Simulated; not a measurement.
Born–Oppenheimer molecular dynamics of BClFH (4 atoms, charge 0, multiplicity 1). It starts at the highest image of a converged band. Of that band: Neighbouring images differ by up to 2.1 eV, so the band resolves the path poorly. A vibrational analysis at the climbing image gives one clearly imaginary mode, 824i cm⁻¹: a first-order saddle point.

All numbers below come from RKS PBE0-D4/def2-SVP.

- ensemble: NVE (velocity Verlet)
- time step: 0.5 fs
- steps asked: 200
- starting velocities drawn for: 300 K
- seed: 8154

First frame:

```xyz
4
Properties=species:S:1:pos:R:3
B 0.098 0.000 -0.535
Cl 1.203 0.000 1.678
H 1.278 0.000 0.085
F -1.155 0.000 -0.407
```

Task: How far do the bonds stretch over the last three quarters of this one trajectory? (Pairs bonded in most of those frames.)

Result: 
```csv
bond,mean (Å),spread (Å),shortest,longest
B1–F4,1.262,0.013,1.24,1.28
Cl2–H3,1.292,0.027,1.25,1.34
```

Mean temperature of the second half: 1043 K. The conserved energy stayed within 0.067 meV per atom of its start (net change -0.018 meV per atom), so the integration is sound. The kinetic energy rose, since the run started high on the potential surface and went downhill. It ends in pieces (BF + ClH), so much of that is their flight and rotation, not heat. A run of 0.1 ps of so small a system gives no equilibrium averages. The orbitals stay closed-shell, which can raise the energy where a bond breaks towards radicals; this wasn't checked here.

Time of the run: 2.9 min on 1 thread of Arm Neoverse V2, on a shared host, peak memory 0.092 GiB.
